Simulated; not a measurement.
Stretching the Si1–H2 bond in SiH4 (SMILES [SiH4]) (multiplicity 1 held, fragments rigid). Energies count from the point at 1.480 Å.
Geometry at that point (charge 0, multiplicity 1):
```
atom    x (Å)    y (Å)    z (Å)
----  -------  -------  -------
Si     0.0000   0.0000   0.0000
H     -0.1836  -1.1463  -0.9184
H     -0.7386   1.1725  -0.5205
H      1.4402   0.3279   0.0981
H     -0.5179  -0.3540   1.3408
```

Restricted levels (R-, RO-) in cc, def2 and unpolarised 6-31G sets keep to the state of the molecule at rest. Unrestricted levels (U-) break spin symmetry where that is lower. Active spaces are followed from a long bond inwards. Curves can end on different states.

Frozen-core correlation.

Run with an electronic-structure code (Gaussian basis) for Hartree–Fock, density functionals and correlated methods.

Energies in kcal/mol.

```json
[
 {"R (Å)": "1.184", "U-CCSD/cc-pV(D+d)Z": "30.2", "R-CCSDT/cc-pV(D+d)Z": "30.3", "FIC-NEVPT4(SD) on CASSCF(2,2)/cc-pV(D+d)Z": "30.4", "FIC-MRCISD on CASSCF(2,2)/cc-pV(D+d)Z": "30.3", "FIC-MRCISD+Q on CASSCF(2,2)/cc-pV(D+d)Z": "30.2"},
 {"R (Å)": "1.332", "U-CCSD/cc-pV(D+d)Z": "6.1", "R-CCSDT/cc-pV(D+d)Z": "6.2", "FIC-NEVPT4(SD) on CASSCF(2,2)/cc-pV(D+d)Z": "6.2", "FIC-MRCISD on CASSCF(2,2)/cc-pV(D+d)Z": "6.2", "FIC-MRCISD+Q on CASSCF(2,2)/cc-pV(D+d)Z": "6.1"},
 {"R (Å)": "1.480", "U-CCSD/cc-pV(D+d)Z": "0.0", "R-CCSDT/cc-pV(D+d)Z": "0.0", "FIC-NEVPT4(SD) on CASSCF(2,2)/cc-pV(D+d)Z": "0.0", "FIC-MRCISD on CASSCF(2,2)/cc-pV(D+d)Z": "0.0", "FIC-MRCISD+Q on CASSCF(2,2)/cc-pV(D+d)Z": "0.0"},
 {"R (Å)": "1.628", "U-CCSD/cc-pV(D+d)Z": "3.6", "R-CCSDT/cc-pV(D+d)Z": "3.5", "FIC-NEVPT4(SD) on CASSCF(2,2)/cc-pV(D+d)Z": "3.4", "FIC-MRCISD on CASSCF(2,2)/cc-pV(D+d)Z": "3.5", "FIC-MRCISD+Q on CASSCF(2,2)/cc-pV(D+d)Z": "3.6"},
 {"R (Å)": "1.776", "U-CCSD/cc-pV(D+d)Z": "12.3", "R-CCSDT/cc-pV(D+d)Z": "12.0", "FIC-NEVPT4(SD) on CASSCF(2,2)/cc-pV(D+d)Z": "11.9", "FIC-MRCISD on CASSCF(2,2)/cc-pV(D+d)Z": "11.9", "FIC-MRCISD+Q on CASSCF(2,2)/cc-pV(D+d)Z": "12.1"},
 {"R (Å)": "1.998", "U-CCSD/cc-pV(D+d)Z": "28.8", "R-CCSDT/cc-pV(D+d)Z": "28.3", "FIC-NEVPT4(SD) on CASSCF(2,2)/cc-pV(D+d)Z": "28.0", "FIC-MRCISD on CASSCF(2,2)/cc-pV(D+d)Z": "28.0", "FIC-MRCISD+Q on CASSCF(2,2)/cc-pV(D+d)Z": "28.3"},
 {"R (Å)": "2.220", "U-CCSD/cc-pV(D+d)Z": "[?]", "R-CCSDT/cc-pV(D+d)Z": "44.6", "FIC-NEVPT4(SD) on CASSCF(2,2)/cc-pV(D+d)Z": "44.2", "FIC-MRCISD on CASSCF(2,2)/cc-pV(D+d)Z": "44.2", "FIC-MRCISD+Q on CASSCF(2,2)/cc-pV(D+d)Z": "44.6"},
 {"R (Å)": "2.590", "U-CCSD/cc-pV(D+d)Z": "[?]", "R-CCSDT/cc-pV(D+d)Z": "66.7", "FIC-NEVPT4(SD) on CASSCF(2,2)/cc-pV(D+d)Z": "66.1", "FIC-MRCISD on CASSCF(2,2)/cc-pV(D+d)Z": "66.1", "FIC-MRCISD+Q on CASSCF(2,2)/cc-pV(D+d)Z": "66.6"},
 {"R (Å)": "2.961", "U-CCSD/cc-pV(D+d)Z": "83.9", "R-CCSDT/cc-pV(D+d)Z": "80.5", "FIC-NEVPT4(SD) on CASSCF(2,2)/cc-pV(D+d)Z": "79.8", "FIC-MRCISD on CASSCF(2,2)/cc-pV(D+d)Z": "79.8", "FIC-MRCISD+Q on CASSCF(2,2)/cc-pV(D+d)Z": "80.3"},
 {"R (Å)": "3.405", "U-CCSD/cc-pV(D+d)Z": "90.4", "R-CCSDT/cc-pV(D+d)Z": "88.5", "FIC-NEVPT4(SD) on CASSCF(2,2)/cc-pV(D+d)Z": "87.7", "FIC-MRCISD on CASSCF(2,2)/cc-pV(D+d)Z": "87.7", "FIC-MRCISD+Q on CASSCF(2,2)/cc-pV(D+d)Z": "88.2"},
 {"R (Å)": "3.997", "U-CCSD/cc-pV(D+d)Z": "91.9", "R-CCSDT/cc-pV(D+d)Z": "91.8", "FIC-NEVPT4(SD) on CASSCF(2,2)/cc-pV(D+d)Z": "91.0", "FIC-MRCISD on CASSCF(2,2)/cc-pV(D+d)Z": "91.0", "FIC-MRCISD+Q on CASSCF(2,2)/cc-pV(D+d)Z": "91.5"},
 {"R (Å)": "4.737", "U-CCSD/cc-pV(D+d)Z": "[?]", "R-CCSDT/cc-pV(D+d)Z": "92.6", "FIC-NEVPT4(SD) on CASSCF(2,2)/cc-pV(D+d)Z": "91.8", "FIC-MRCISD on CASSCF(2,2)/cc-pV(D+d)Z": "91.8", "FIC-MRCISD+Q on CASSCF(2,2)/cc-pV(D+d)Z": "92.3"}
]
```

Task: What belongs in the gaps?

Result: 
- 2.220, U-CCSD/cc-pV(D+d)Z: 45.6
- 4.737, U-CCSD/cc-pV(D+d)Z: 92.2
- 2.590, U-CCSD/cc-pV(D+d)Z: 69.3

Doubts at one or more of the structures used: a spin-contaminated determinant (U-CCSD/cc-pV(D+d)Z); T1 above 0.05 (U-CCSD/cc-pV(D+d)Z, R-CCSDT/cc-pV(D+d)Z); a restricted determinant that unrestricted orbitals would lower (R-CCSDT/cc-pV(D+d)Z); other coupled-cluster roots lie near (R-CCSDT/cc-pV(D+d)Z).

The program is an electronic-structure code.
